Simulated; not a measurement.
System: antifluorite Na2Se. Method: HSE06-D3(BJ) (plane waves, PAW).

Run with plane-wave cutoff 460 eV, 6×6×6 k mesh, Fermi–Dirac smearing 0.01 eV, scalar-relativistic PAW data made under PBE.

On both sides of the equilibrium volume: at 23.669 Å³/atom the pressure is 0.66 GPa and the direct gap at Γ 3.311 eV; at 24.761 Å³/atom they are -0.72 GPa and 3.158 eV. The fitted bulk modulus is 30.8 GPa.

Task: Work out the volume deformation potential of this gap and its pressure coefficient, in two ways.

Result: a_V = dE_g/d ln V = (3.158 − 3.311)/ln(24.761/23.669) = -3.39 eV. Since dP = −B d ln V, dE_g/dP = −a_V/B = 110 meV/GPa. Straight from the pressures: (3.311 − 3.158)/(0.66 − (-0.72)) = 111 meV/GPa. At this level and over this range the gap at Γ widens under pressure.

Spin–orbit coupling is not included.

Note: the volume lies 8 % below that of the published cell.
